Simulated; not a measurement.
# One shape, several levels: doublet NOF+

Wanted: a comparison of 6 runs (U-wB97X/STO-3G, UB2PLYP/STO-3G, UBLYP/STO-3G, UPBE/STO-3G, UBCCD(T)/STO-3G, UCCSDT(Q)/STO-3G) of doublet NOF+. 

The calculation is run with an electronic-structure code.

66 further runs of the same task are left out: 15 that didn't finish, 51 set aside as unsound or not needed.

### 1 The system as given

NOF+: 3 atoms, total charge +1, spin state doublet. As SMILES of the parent species, `O=NF`. The coordinates come from a GFN2-xTB relaxation. That shape belongs to the parent species and isn't relaxed for this state.

Bond lengths: O1–N2 1.139 Å, N2–F3 1.492 Å. Angles: O1–N2–F3 111.3°.

### 2 A single-point energy at U-wB97X/STO-3G (run 1)

job.yaml

```yaml
crystal:
  periodic: [false, false, false]
  atoms:
    - {symbol: O, position_ang: [0.881240, 0.243070, 0.511850]}
    - {symbol: N, position_ang: [0.147270, -0.481640, 0.029090]}
    - {symbol: F, position_ang: [-1.028520, 0.238580, -0.540950]}
basis:
  gaussian: {orbitals: STO-3G}
total_charge: 1
magnetization: {spin_polarized: true, initial_magnetization: 1}
hamiltonian: {xc: {name: wB97X}}
accuracy: high
```

Command:

```bash
$ dft run job.yaml --threads 1 --pin off --max-ram 2610MiB --events-out events.jsonl --progress --plain --runs-dir runs
```

The log of the run:

```text
Warning: RAYON_NUM_THREADS=1 ignored (pool sized by the plan → 1); use --threads N
Functional definition: wB97X
  name "wB97X"
  parameter omega = 0.3/bohr
  parameter cx = 0.157706
  parameter cx1 = 0.726479
  parameter cx2 = 1.04760
  parameter cx3 = -5.70635
  parameter cx4 = 13.2794
  parameter css1 = -4.33879
  parameter css2 = 18.2308
  parameter css3 = -31.7430
  parameter css4 = 17.2901
  parameter cos1 = 2.37031
  parameter cos2 = -11.3995
  parameter cos3 = 6.58405
  parameter cos4 = -3.78132
  exchange = spin_sum(e_x_unif_sr(omega)*poly(b97_u_x, 1 - cx, cx1, cx2, cx3, cx4)) + cx*exact_x_sr(omega)
      + exact_x_lr(omega)
  correlation = spin_sum(e_c_pw_same_spin*poly(b97_u_same, 1, css1, css2, css3, css4))
      + integral(e_c_pw_opposite_spin*poly(b97_u_opposite, 1, cos1, cos2, cos3, cos4))
251 factors; integrals over basis functions are off by at most 3.5e-8 eV
112 factors; integrals over basis functions are off by at most 9.3e-10 eV
mean field evaluation 1: about -6148.4179 eV, gradient 2.3e1 eV
mean field evaluation 2: about -6136.9830 eV, gradient 5.6e1 eV
mean field evaluation 4: about -6152.5402 eV, gradient 4.4e0 eV
mean field evaluation 8: about -6152.7089 eV, gradient 1.8e-1 eV
mean field evaluation 16: about -6152.6921 eV, gradient 4.5e-3 eV
mean field evaluation 32: about -6152.1019 eV, gradient 3.7e0 eV
mean field -6152.69211127 eV, -226.1072646448 hartree, gradient 8.8e-8 eV, S^2 0.774446; 3 other end points of the search recorded, 0 dependent functions left out
reference -6152.69211074 eV, -226.1072646252 hartree; 12, 11 occupied and 3, 4 virtual orbitals, 251 factors
Total energy: -6152.69211074 eV, -226.1072646252 hartree
```

Run time: 7.5 s. Hardware: 1 thread of Arm Neoverse V1, shared host; peak memory 0.29 GiB.

### 3 The energy at UB2PLYP/STO-3G (run 2)

run.yaml

```yaml
crystal:
  periodic: [false, false, false]
  atoms:
    - {symbol: O, position_ang: [0.881240, 0.243070, 0.511850]}
    - {symbol: N, position_ang: [0.147270, -0.481640, 0.029090]}
    - {symbol: F, position_ang: [-1.028520, 0.238580, -0.540950]}
basis:
  gaussian: {orbitals: STO-3G}
total_charge: 1
magnetization: {spin_polarized: true, initial_magnetization: 1}
hamiltonian: {xc: {name: B2PLYP}}
correlation: {frozen_orbitals: {F: 1, "N": 1, O: 1}}
accuracy: high
```

Command:

```bash
$ dft run run.yaml --threads 1 --pin off --max-ram 2610MiB --events-out events.jsonl --progress --plain --runs-dir runs
```

The log of the run, cut to the lines that bear on the results:

```text
Warning: RAYON_NUM_THREADS=1 ignored (pool sized by the plan → 1); use --threads N
Functional definition: B2PLYP
  name "B2PLYP"
[...]
251 factors; integrals over basis functions are off by at most 3.5e-8 eV
[...]
mean field -6144.54539138 eV, -225.8078782108 hartree, gradient 4.3e-8 eV, S^2 0.806817; 4 other end points of the search recorded, 0 dependent functions left out
3 core orbitals not correlated: weight in the atoms' cores, before any rotation towards them, 1.000 or more for the frozen orbitals, at most 0.000 for the correlated occupied ones
reference -6144.54540081 eV, -225.8078785572 hartree; 9, 8 occupied and 3, 4 virtual orbitals, 251 factors
second order -6.92201846 eV of doubles, -0.00000000 eV of singles
Total energy: -6146.41434579 eV, -225.8765610186 hartree
```

Wall time 1.9 s (1 thread of Arm Neoverse V1, shared host); peak memory 0.11 GiB.

Runs 3 to 5 aren't shown in full; the table further down has their settings and results.

### 4 The energy at UCCSDT(Q)/STO-3G (run 6)

run.yaml

```yaml
crystal:
  periodic: [false, false, false]
  atoms:
    - {symbol: O, position_ang: [0.881240, 0.243070, 0.511850]}
    - {symbol: N, position_ang: [0.147270, -0.481640, 0.029090]}
    - {symbol: F, position_ang: [-1.028520, 0.238580, -0.540950]}
basis:
  gaussian:
    orbitals: STO-3G
correlation:
  method: ccsdt_q
  frozen_orbitals: {F: 1, "N": 1, O: 1}
total_charge: 1
magnetization:
  spin_polarized: true
  initial_magnetization: 1
accuracy: high
scf:
  omitted_lower_state_checks: [cluster_reference, increment]
```

Command:

```bash
$ dft run run.yaml --threads 1 --pin off --max-ram 2610MiB --events-out events.jsonl --progress --plain --runs-dir runs
```

The log of the run:

```text
Warning: RAYON_NUM_THREADS=1 ignored (pool sized by the plan → 1); use --threads N
[... 19 lines left out ...]
3 core orbitals not correlated: weight in the atoms' cores, before any rotation towards them, 1.000 or more for the frozen orbitals, at most 0.000 for the correlated occupied ones
[... 56 lines left out ...]
Total energy: -6132.83852179 eV, -225.3776586886 hartree
Checks for a lower state left out: cluster_reference, increment
```

Run time: 4.2 s. Hardware: 1 thread of Arm Neoverse V1, shared host; peak memory 0.17 GiB.

### 5 All runs side by side

| run | level | frozen core orbitals | energy (Eh) | ⟨S²⟩ | wall time |
| --- | --- | --- | --- | --- | --- |
| 1 | U-wB97X/STO-3G | – | -226.107265 | 0.774 | 7.5 s |
| 2 | UB2PLYP/STO-3G | 3 | -225.876561 | 0.807 | 1.9 s |
| 3 | UBLYP/STO-3G | – | -226.090850 | 0.755 | 2.4 s |
| 4 | UPBE/STO-3G | – | -225.933987 | 0.755 | 2.3 s |
| 5 | UBCCD(T)/STO-3G | 3 | -225.373417 | 1.078 | 0.99 s |
| 6 | UCCSDT(Q)/STO-3G | 3 | -225.377659 | 1.078 | 4.2 s |

### 6 Summary of results

| quantity | value |
| --- | --- |
| run 6: total energy | -225.37766 Eh |
| run 6: correlation energy (3 core orbitals frozen) | -194.1 mEh |
| run 6: ⟨S²⟩ of the reference determinant | 1.078 |
| run 6: T1 diagnostic | 0.073 |

What this shows: Totals of different functionals can't be ranked against each other. In runs 1, 2, 3, 4, 5, 6 the basis is minimal, so the values are rough. Spin contamination of the reference: run 5 ⟨S²⟩ = 1.08, run 6 ⟨S²⟩ = 1.08. All runs together took 19 s, the longest 7.5 s.
